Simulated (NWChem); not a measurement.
**Atomisation of phenol (C₆H₆O)**

```
C
O 1 1.3592
H 2 0.9661 1 109.44
C 1 1.4025 2 122.58 3 0.00
H 4 1.0951 1 119.74 2 0.00
C 4 1.3980 5 120.27 1 180.00
H 6 1.0932 4 119.31 5 0.00
C 6 1.3972 7 120.16 4 180.00
H 8 1.0922 6 120.37 7 0.00
C 8 1.4003 9 120.41 6 180.00
H 10 1.0933 8 119.94 9 0.00
C 10 1.3948 11 119.28 8 180.00
H 12 1.0919 10 121.53 11 0.00
```
Charge 0, spin multiplicity 1.

The numbers come from NWChem runs, not from measurements. Structure: optimised with B3LYP/def2-SVP, held to Cs symmetry and with no frequency check, so it may be a saddle point. It is one conformer; others weren't searched.

Basis set: def2-SVP. The atomisation energy is electronic alone: no zero-point, thermal, spin-orbit or counterpoise terms. No value is extrapolated to the basis-set limit. Free atoms are single determinants with multiplicities O 3, C 3, H 2. Correlated methods freeze the same cores in atoms and molecule, 7 orbitals in all.

The cost column gives rough processor time relative to HF; each entry includes its own SCF. Costs are the molecule's.

B3LYP has NWChem's definition, with VWN1-RPA local correlation. GW and range-separated runs recompute their integrals, the others keep them in memory, which bears on the times. The stability of the SCF solutions was not checked. Open-shell Hartree-Fock references start from PBE0 orbitals; any time given for them includes that run.

```tsv
method	atomisation energy (kcal/mol)	relative cost
CAM-B3LYP	…	20
BHandHLYP	1431.6	under 3
MP2	1448.9	under 3
PBE	1541.4	under 3
HF	1096.5	1
B3LYP	1479.0	under 3
PBE0	…	under 3
BP86	1536.9	under 3
LDA (SVWN5)	1732.8	under 3
```

**Question.** What belongs in the gaps?

**Answer.** 
- CAM-B3LYP, atomisation energy (kcal/mol): 1488.3
- PBE0, atomisation energy (kcal/mol): 1508.2
